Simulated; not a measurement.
We consider CaH2 (Pnma, No. 62), described by PBEsol-D3(BJ) (plane waves, PAW).

Settings: plane-wave cutoff 520 eV, 10×6×6 k mesh (along the axes of the cell as run), Fermi–Dirac smearing 0.01 eV, scalar-relativistic PAW data made under PBE.

Computed at the level's own relaxed cell.

```xyz
12
Lattice="3.4840 0.0000 0.0000 0.0000 5.6962 0.0000 0.0000 0.0000 6.5911" Properties=species:S:1:pos:R:3 pbc="T T T"
Ca     0.8710     1.4804     2.5656
Ca     2.6130     1.3677     5.8612
Ca     2.6130     4.2159     4.0255
Ca     0.8710     4.3285     0.7299
H      0.8710     0.8400     0.4743
H      2.6130     2.0082     3.7699
H      2.6130     4.8563     6.1168
H      0.8710     3.6881     2.8212
H      0.8710     0.1458     4.5019
H      2.6130     2.7024     1.2064
H      2.6130     5.5505     2.0892
H      0.8710     2.9939     5.3848
```

Question: List the 30 lowest band energies at Γ above −25 eV (eV, relative to the valence band maximum), grouping those that round alike.

Answer: At Γ: -19.98, -19.84, -19.79, -19.72, -19.70, -19.61, -19.60, -19.53, -19.52, -19.51 (×3), -5.58, -2.64, -2.54, -2.19, -1.71, -1.18, -0.98, -0.08, 3.87, 3.94, 4.67, 4.95, 5.20, 5.27, 5.33, 5.52, 6.32, 6.35.

Note: the volume lies 11 % below that of the published cell.
